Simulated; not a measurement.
Basis-set extrapolation for `NC#CF` (PBE0-D4/def2-TZVP geometry, frozen core). Multiplicity 1, RHF reference.

|  | def2-TZVPP | def2-QZVPP |
| --- | --- | --- |
| HF | -230.770630 | -230.780736 |
| MP2 correlation | -0.752468 | -0.811322 |
| CCSD(T) correlation | -0.795295 | not run |

Energies in hartree. Use E(X) = E(∞) + A·exp(−7.88·√X) for Hartree–Fock and E(X) = E(∞) + B·X^(−2.97) for correlation, with X = 3 and 4, and add CCSD(T) minus MP2 of the smaller set to the MP2 limit.

Q: What is the CCSD(T) energy at the basis-set limit?

A: HF limit: -230.780736 + (-0.010106) × 0.13774 = -230.78213. MP2 limit: -0.811322 + (-0.058854) × 0.74074 = -0.85492. Higher-order term: -0.795295 − (-0.752468) = -0.04283. Total: -231.67988 hartree, 299.2 kJ/mol below CCSD(T)/def2-TZVPP.

Wall-clock times of runs on this molecule (6 atoms): PBE0-D4/def2-TZVPP single point, 1.1 s; PBE0-D4/def2-TZVP vibrational analysis, 45 s. They ran on 2 threads of Intel Xeon 6975P-C. The hosts were shared, so the times are rough. The program was a development build.
